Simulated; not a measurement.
**Smallest direct gap on the k points sampled of antifluorite Na2Se at several levels of theory**

No measured gap is used here.

```tsv
level (code)	value (eV)	cell (Å³/atom)
LDA	2.04	24.44
PBEsol	2.00	25.88
r²SCAN	2.66	26.00
r²SCAN+rVV10	?	25.64
G0W0@HSE06	4.22	26.47
G0W0@PBEsol	?	26.31
G0W0@r²SCAN	4.01	26.47
```

Task: What belongs in the gaps?

Result: 
- r²SCAN+rVV10, value (eV): 2.63
- G0W0@PBEsol, value (eV): 3.61

Computed values are for a static lattice. Levels without +SOC have no spin–orbit coupling; where heavier elements are present it shifts gaps, mostly down, and can invert bands.  G0W0@HSE06: GW on a hybrid start was not checked against another program. Values are at the level's own equilibrium cell; G0W0@HSE06 at the measured cell; G0W0@PBEsol at another, slightly smaller measured cell; G0W0@r²SCAN at the measured cell. Cutoffs differ between the levels. The program's density-functional and Hartree–Fock values are scalar-relativistic unless marked +SOC, with PAW data made under PBE.
